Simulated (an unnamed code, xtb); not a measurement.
# CHF3S: where a starting geometry ends

The starting geometry of this gas-phase singlet has its atoms placed at random.

| atom | x (Å) | y (Å) | z (Å) |
| --- | --- | --- | --- |
| C | 0.3426 | -0.4569 | 1.3659 |
| F | -0.1393 | 0.2743 | -0.7962 |
| F | 1.0512 | 0.6715 | 0.9099 |
| F | -1.8237 | 0.2982 | -0.1290 |
| S | -0.6518 | 1.5327 | 0.2713 |
| H | 0.9197 | 0.0712 | 1.9828 |

Problem. Guess where an optimisation with r2SCAN-D4/def2-SVP ends from this start.

Solution. It ends as `FC=S(F)F`. Distances that change by over a tenth: C1–H6 (1.00 → 1.10 Å). Contacts that close: C1–S5 (2.48 → 1.62 Å).

The energy falls by 10.32 eV over 19 steps:

| step | E − E(last) (eV) |
| --- | --- |
| 1 | 10.316 |
| 3 | 4.022 |
| 5 | 2.497 |
| 7 | 1.515 |
| 9 | 1.092 |
| 11 | 0.448 |
| 13 | 0.043 |
| 15 | 0.003 |
| 17 | 0.000 |
| 19 | 0.000 |

Final geometry (Å):

```xyz
6

C     0.5071    0.3857    1.2418
F    -0.6444    0.0280   -1.3476
F     1.7151    0.8874    1.5154
F    -1.8265    0.6283    0.4919
S    -0.3089    1.0372   -0.0016
H     0.2565   -0.5755    1.7048
```

From the same start GFN2-xTB reaches the same bonding as this run.

From so rough a start the end depends on the optimiser's path, so another program may land elsewhere. No frequencies were run, so the end isn't proven a minimum. Run with the unnamed code, 110 s on 1 thread of AMD EPYC (Zen 3), on a shared host.
